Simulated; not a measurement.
Input for the program: R-CCSD(T)/aug-cc-pVTZ on C2H4 (SMILES C=C).

Input:
```yaml
crystal:
  periodic: [false, false, false]
  atoms:
    - {symbol: C, position_ang: [0.70193346, 0.20810356, 0.02380111]}
    - {symbol: C, position_ang: [-0.60631052, 0.02689425, -0.10075928]}
    - {symbol: H, position_ang: [1.16581124, 1.16679141, -0.17398941]}
    - {symbol: H, position_ang: [1.36149892, -0.59620320, 0.32679066]}
    - {symbol: H, position_ang: [-1.06908126, -0.93283649, 0.09546946]}
    - {symbol: H, position_ang: [-1.26629227, 0.82981238, -0.40593051]}
basis:
  gaussian:
    orbitals: aug-cc-pVTZ
magnetization: {spin_polarized: false}
correlation: {method: ccsd_t, electrons: outside_noble_gas}
scf: {lower_state_search: off}
```

Output:

```
WARN dft: RAYON_NUM_THREADS=2 ignored (pool sized by the plan → 2); use --threads N
Functional definition: HF
these checks for a lower state are left out or cut short: stability, starts, cluster_reference, orbital_swaps, neighbouring_geometries, increment
integrals: 0.65 GiB planned
1034 factors; integrals over basis functions are off by at most 6.8e-4 eV
mean field: 0.40 GiB planned
mean field evaluation 1: about -2122.3929 eV, gradient 2.7e1 eV
mean field evaluation 2: about -2122.3942 eV, gradient 2.7e1 eV
mean field evaluation 4: about -2124.2374 eV, gradient 2.0e0 eV
mean field evaluation 8: about -2124.2524 eV, gradient 9.1e-5 eV
mean field -2124.25242231 eV, -78.0648366500 hartree, gradient 2.0e-6 eV, S^2 0.000000; 0 other end points of the search recorded, 0 dependent functions left out
2 core orbitals not correlated
reference -2124.25242231 eV, -78.0648366500 hartree; 6, 6 occupied and 176, 176 virtual orbitals, 1034 factors
second order -9.24131674 eV of doubles, -0.00000000 eV of singles
coupled cluster: 2.06 GiB planned
cycle   1  -9.58434854 eV  change   -3.4e-1 eV  update   6.3e-2
cycle   2  -9.84257137 eV  change   -2.6e-1 eV  update   2.1e-2
cycle   3  -9.88793512 eV  change   -4.5e-2 eV  update   9.0e-3
cycle   4  -9.88677328 eV  change    1.2e-3 eV  update   2.5e-3
cycle   5  -9.88727320 eV  change   -5.0e-4 eV  update   5.8e-4
cycle   6  -9.88726247 eV  change    1.1e-5 eV  update   1.5e-4
cycle   7  -9.88724957 eV  change    1.3e-5 eV  update   3.5e-5
cycle   8  -9.88726215 eV  change   -1.3e-5 eV  update   1.0e-5
perturbative correction -0.41992776 eV, -0.0154320605 hartree
Total energy: -2134.55961222 eV, -78.4436188927 hartree
Checks for a lower state left out: stability, starts, cluster_reference, orbital_swaps, neighbouring_geometries, increment
```

The calculation finished and met its thresholds.

Cost: roughly 15 core-seconds.
